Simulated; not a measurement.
Relaxation of the cluster C5H5⁻ with RKS PBE-D4/def2-SVPD.

```sh
$ dft run in.yaml --threads 4 --pin off --events-out ev --progress --plain --max-ram 3916MiB
```

```yaml
crystal:
  periodic: [false, false, false]
  atoms:
    - {symbol: C, position_ang: [0.577380, -0.568960, 0.335110]}
    - {symbol: C, position_ang: [-1.116930, 0.179460, -0.581360]}
    - {symbol: C, position_ang: [-0.870580, -0.916500, 0.145860]}
    - {symbol: C, position_ang: [0.299510, 0.666010, -0.485810]}
    - {symbol: C, position_ang: [0.626270, 0.817920, 1.020490]}
    - {symbol: H, position_ang: [-1.505130, -1.678970, 0.590210]}
    - {symbol: H, position_ang: [1.735910, 1.102730, 1.073150]}
    - {symbol: H, position_ang: [0.881170, 1.027620, -1.336000]}
    - {symbol: H, position_ang: [-2.026050, 0.644690, -0.953190]}
    - {symbol: H, position_ang: [1.398460, -1.273990, 0.191540]}
basis:
  gaussian: {orbitals: def2-SVPD}
total_charge: -1
hamiltonian: {xc: pbe, dispersion: d4}
scf: {lower_state_search: "off"}
output: {orbitals: {seedname: orbitals}}
relax: {f_tol: 0.02, max_steps: 100}
```

Run time 16 s (4 threads of Intel Xeon on a shared host).

Positions (Å) and forces (eV/Å) at steps 1, 2, 3, 4, 5 of 5:

```xyz
10
step=1 energy=-5251.5170 eV
C     0.577   -0.569    0.335    0.006    0.064    0.186
C    -1.117    0.179   -0.581   -0.350    0.571   -0.978
C    -0.871   -0.916    0.146    0.030   -1.159    0.182
C     0.300    0.666   -0.486   -0.013    0.149    0.154
C     0.626    0.818    1.020    0.885    0.574    0.556
H    -1.505   -1.679    0.590   -0.432   -0.369    0.371
H     1.736    1.103    1.073   -0.340   -0.100   -0.035
H     0.881    1.028   -1.336    0.377    0.091   -0.251
H    -2.026    0.645   -0.953   -0.595    0.322   -0.090
H     1.398   -1.274    0.192    0.433   -0.143   -0.095
10
step=2 energy=-5251.6050 eV
C     0.574   -0.567    0.341    0.030   -0.048    0.039
C    -1.126    0.167   -0.615   -0.106    0.287   -0.305
C    -0.877   -0.944    0.123    0.041   -0.400    0.146
C     0.296    0.670   -0.480    0.003    0.054   -0.030
C     0.643    0.828    1.030    0.242    0.237    0.273
H    -1.528   -1.686    0.613   -0.147   -0.070    0.079
H     1.747    1.100    1.067   -0.198   -0.078   -0.051
H     0.906    1.029   -1.324    0.158   -0.019   -0.073
H    -2.055    0.659   -0.947   -0.179    0.048    0.000
H     1.420   -1.256    0.191    0.155   -0.010   -0.078
10
step=3 energy=-5251.6181 eV
C     0.576   -0.566    0.342   -0.033   -0.089    0.002
C    -1.130    0.165   -0.627    0.033    0.016   -0.002
C    -0.878   -0.955    0.117    0.033    0.006    0.011
C     0.297    0.671   -0.479   -0.054    0.029   -0.063
C     0.639    0.832    1.038    0.001    0.026    0.034
H    -1.542   -1.682    0.625   -0.006    0.035   -0.034
H     1.735    1.096    1.064    0.045    0.013    0.005
H     0.934    1.011   -1.319   -0.010   -0.024    0.033
H    -2.070    0.665   -0.934    0.013   -0.046    0.020
H     1.439   -1.237    0.173   -0.022    0.034   -0.005
10
step=4 energy=-5251.6189 eV
C     0.574   -0.565    0.344   -0.010   -0.029    0.011
C    -1.130    0.164   -0.627    0.027    0.017    0.011
C    -0.878   -0.954    0.117    0.028    0.011    0.011
C     0.296    0.673   -0.477   -0.019    0.013   -0.021
C     0.643    0.835    1.040   -0.020   -0.003    0.002
H    -1.546   -1.681    0.620   -0.007    0.010   -0.013
H     1.741    1.097    1.063    0.007   -0.001   -0.004
H     0.934    1.007   -1.316    0.001   -0.010    0.005
H    -2.072    0.658   -0.935   -0.002   -0.017    0.006
H     1.438   -1.234    0.170   -0.004    0.008   -0.007
10
step=5 energy=-5251.6190 eV
C     0.574   -0.565    0.346   -0.004    0.001    0.004
C    -1.129    0.165   -0.625    0.003   -0.008   -0.003
C    -0.877   -0.954    0.118    0.002    0.004   -0.004
C     0.295    0.674   -0.477   -0.002    0.008    0.011
C     0.643    0.836    1.041    0.004   -0.004   -0.010
H    -1.548   -1.680    0.617   -0.001    0.001    0.002
H     1.742    1.097    1.063   -0.003    0.000    0.001
H     0.936    1.003   -1.316    0.000   -0.001   -0.002
H    -2.073    0.655   -0.934    0.000    0.001    0.002
H     1.438   -1.232    0.168    0.002   -0.002   -0.001
```

The restricted singlet is unstable towards broken spin symmetry in Hartree–Fock (as tested in another run); at PBE-D4/def2-SVPD this wasn't settled. The highest occupied level of the charge -1 singlet lies above zero (up to 2.06 eV). The electron is either unbound and held by the finite basis, or the level is raised by self-interaction error. Another isomer (singlet) lies 4.38 eV lower at PBE0-D4/def2-TZVPD; other spin states weren't run for this one.
